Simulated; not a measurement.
# Molecular dynamics of C₂H₆OS

Input:

```yaml
crystal:
  periodic: [false, false, false]
  atoms:
    - { symbol: C, position_ang: [-0.543295, 1.06656, -0.730947] }
    - { symbol: S, position_ang: [0.406118, -0.610672, -0.917578] }
    - { symbol: C, position_ang: [0.72557, -0.708114, 0.989397] }
    - { symbol: O, position_ang: [-0.720512, -1.720216, -1.231201] }
    - { symbol: H, position_ang: [-0.839287, 1.399845, -1.730609] }
    - { symbol: H, position_ang: [-1.432833, 0.913336, -0.111186] }
    - { symbol: H, position_ang: [0.123111, 1.803246, -0.271121] }
    - { symbol: H, position_ang: [-0.232682, -0.75918, 1.516713] }
    - { symbol: H, position_ang: [1.288834, 0.177194, 1.301338] }
    - { symbol: H, position_ang: [1.308178, -1.613199, 1.188195] }
basis:
  gaussian: { orbitals: STO-3G }
hamiltonian:
  xc: r2scanh
  dispersion: d4
md:
  timestep: 2.0
  n_steps: 40
  ensemble: nvt_langevin
  temperature: 500.0
  initial_velocities: maxwell_boltzmann
  seed: 163852
  friction: 0.05
```

Run as:

```bash
$ dft run input.yaml --threads 1 --pin off --max-ram 2048MiB --backend cpu --events-out ev --progress --plain --runs-dir out
```

It starts from a relaxed structure.

Output, in part (step lines, the closing report, with atoms numbered from 0):

```
md step     0: t =     0.00 fs  T =   450.0 K  F+E_penalty+E_count = -14874.80996380 eV  E_kin = 0.581670 eV  (27 SCF iters)
[... lines left out ...]
Total energy: -14874.48376465 eV, -546.6271960636 hartree
Atom 0 at    -0.382821     1.113305    -0.554421 Å, force    -1.245276    -0.166759    -0.772020 eV/Å
Atom 1 at     0.373990    -0.700550    -0.669300 Å, force     0.368586    -0.355484     1.058629 eV/Å
Atom 2 at     0.499250    -0.902178     1.294491 Å, force    -0.158904     1.516885    -1.276470 eV/Å
Atom 3 at    -0.637655    -1.889646    -1.078355 Å, force    -0.275997     0.658804    -0.099223 eV/Å
Atom 4 at    -0.115013     1.575424    -1.502787 Å, force     0.586250     0.236905    -0.140190 eV/Å
Atom 5 at    -1.478629     1.245420    -0.519064 Å, force     0.174069    -0.742015     0.422059 eV/Å
Atom 6 at     0.060495     1.643294     0.280385 Å, force     0.390814     0.116002     0.260099 eV/Å
Atom 7 at    -0.487437    -0.906176     1.720499 Å, force    -0.895315    -0.690914     0.162190 eV/Å
Atom 8 at     0.968880    -0.015848     1.701193 Å, force     0.735237     0.303444     0.021648 eV/Å
Atom 9 at     1.077610    -1.783506     1.479980 Å, force     0.320536    -0.876867     0.363277 eV/Å
Dipole moment:     0.217421     0.391469     0.214724 e Å
```

The steps, from the saved trajectory:

```json
{"time (fs)": "0", "T (K)": "450", "potential energy less start (eV)": "0.000"}
{"time (fs)": "2", "T (K)": "263", "potential energy less start (eV)": "0.344"}
{"time (fs)": "4", "T (K)": "346", "potential energy less start (eV)": "0.211"}
{"time (fs)": "6", "T (K)": "224", "potential energy less start (eV)": "0.409"}
{"time (fs)": "8", "T (K)": "303", "potential energy less start (eV)": "0.300"}
{"time (fs)": "10", "T (K)": "285", "potential energy less start (eV)": "0.408"}
{"time (fs)": "12", "T (K)": "239", "potential energy less start (eV)": "0.520"}
{"time (fs)": "14", "T (K)": "245", "potential energy less start (eV)": "0.433"}
{"time (fs)": "16", "T (K)": "263", "potential energy less start (eV)": "0.388"}
{"time (fs)": "18", "T (K)": "434", "potential energy less start (eV)": "0.232"}
{"time (fs)": "20", "T (K)": "462", "potential energy less start (eV)": "0.282"}
{"time (fs)": "22", "T (K)": "278", "potential energy less start (eV)": "0.425"}
{"time (fs)": "24", "T (K)": "168", "potential energy less start (eV)": "0.540"}
{"time (fs)": "26", "T (K)": "253", "potential energy less start (eV)": "0.361"}
{"time (fs)": "28", "T (K)": "349", "potential energy less start (eV)": "0.284"}
{"time (fs)": "30", "T (K)": "383", "potential energy less start (eV)": "0.258"}
{"time (fs)": "32", "T (K)": "522", "potential energy less start (eV)": "0.303"}
{"time (fs)": "34", "T (K)": "478", "potential energy less start (eV)": "0.341"}
{"time (fs)": "36", "T (K)": "482", "potential energy less start (eV)": "0.405"}
{"time (fs)": "38", "T (K)": "456", "potential energy less start (eV)": "0.379"}
{"time (fs)": "40", "T (K)": "362", "potential energy less start (eV)": "0.442"}
{"time (fs)": "42", "T (K)": "480", "potential energy less start (eV)": "0.439"}
{"time (fs)": "44", "T (K)": "623", "potential energy less start (eV)": "0.358"}
{"time (fs)": "46", "T (K)": "698", "potential energy less start (eV)": "0.254"}
{"time (fs)": "48", "T (K)": "644", "potential energy less start (eV)": "0.324"}
{"time (fs)": "50", "T (K)": "576", "potential energy less start (eV)": "0.300"}
{"time (fs)": "52", "T (K)": "452", "potential energy less start (eV)": "0.417"}
{"time (fs)": "54", "T (K)": "436", "potential energy less start (eV)": "0.438"}
{"time (fs)": "56", "T (K)": "291", "potential energy less start (eV)": "0.553"}
{"time (fs)": "58", "T (K)": "293", "potential energy less start (eV)": "0.553"}
{"time (fs)": "60", "T (K)": "280", "potential energy less start (eV)": "0.487"}
{"time (fs)": "62", "T (K)": "239", "potential energy less start (eV)": "0.462"}
{"time (fs)": "64", "T (K)": "308", "potential energy less start (eV)": "0.407"}
{"time (fs)": "66", "T (K)": "331", "potential energy less start (eV)": "0.375"}
{"time (fs)": "68", "T (K)": "380", "potential energy less start (eV)": "0.261"}
{"time (fs)": "70", "T (K)": "323", "potential energy less start (eV)": "0.321"}
{"time (fs)": "72", "T (K)": "296", "potential energy less start (eV)": "0.377"}
{"time (fs)": "74", "T (K)": "193", "potential energy less start (eV)": "0.471"}
{"time (fs)": "76", "T (K)": "282", "potential energy less start (eV)": "0.421"}
{"time (fs)": "78", "T (K)": "309", "potential energy less start (eV)": "0.406"}
{"time (fs)": "80", "T (K)": "251", "potential energy less start (eV)": "0.326"}
```

The run went to its last step. The mean temperature of the second half is 23 % below the set value. A step of 2 fs is long for free X–H stretches (periods near 10 fs) and can bias their spread and the temperature. A run of 0.08 ps of so small a system gives no equilibrium averages. Limits of this set-up: minimal basis.

The same pairs are bonded in the first frame and the last. Pairs count as bonded within 1.25 times the sum of covalent radii (0.12 Å more for H–H).

Last frame:

```xyz
10
Properties=species:S:1:pos:R:3
C -0.383 1.113 -0.554
S 0.374 -0.701 -0.669
C 0.499 -0.902 1.294
O -0.638 -1.890 -1.078
H -0.115 1.575 -1.503
H -1.479 1.245 -0.519
H 0.060 1.643 0.280
H -0.487 -0.906 1.720
H 0.969 -0.016 1.701
H 1.078 -1.784 1.480
```

The run took 100 s on 1 thread of Arm Neoverse V1 (shared host), peak memory 0.1 GiB.
